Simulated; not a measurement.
Computed with an electronic-structure code on PBE0-D4/def2-TZVP structures; ΔE is electronic, products minus reactants. CCSD(T)/CBS is the MP2 limit (def2-TZVPP, def2-QZVPP) plus CCSD(T) − MP2 in def2-TZVPP, frozen cores. DFT in def2-TZVPP. B3LYP here is the variant with VWN-RPA as its local correlation; programs differ in this. Each species was taken in one conformer, which may not be the lowest.

`CCC(O)CC` + `OC(O)F` → `CCOC(O)F` + `CCCO`  (substitution at a C–C bond)

```csv
level,ΔE (kJ/mol),difference from CCSD(T)/CBS
r2SCAN-D4,47.3,-4.5
B3LYP-D4,42.1,-9.7
PBE,43.3,-8.5
r2SCAN,46.5,-5.3
PBE0,46.2,-5.6
B3LYP,37.9,-13.9
MP2/def2-QZVPP,56.6,4.8
HF/CBS(def2),35.3,-16.5
MP2/CBS(def2),57.5,5.7
CCSD/CBS(def2),50.8,-1.0
CCSD(T)/CBS,51.8,0
```

Largest T1 diagnostic among the species: 0.011.

In def2-TZVPP, CCSD(T) changes the Hartree–Fock value by +14.2 kJ/mol (the triples alone add +1.0 kJ/mol) and MP2 changes it by +19.9 kJ/mol. The D4 term adds +4.3 kJ/mol with B3LYP and +2.4 kJ/mol with PBE0; it sums over pairs of atoms, weighted by their polarisabilities, and B3LYP, whose exchange is more repulsive, gets the larger term.

CCSD(T)/CBS has its own doubt, a few kJ/mol and more with outer-core shells, so smaller differences from it don't rank the levels.

Wall times of runs on species here (7 to 18 atoms): PBE0-D4/def2-TZVPP single point (4 runs), 1.4 to 5.5 s each on 2 threads, plus one NVIDIA H100 GPU for 2 of the runs; PBE0-D4/def2-TZVP vibrational analysis (2 runs), 60 s to 2.4 min each on 2 threads. They ran on AMD EPYC 7R13 or Arm Neoverse V1 (where recorded). Some hosts and some GPUs were shared, and the program was a development build.
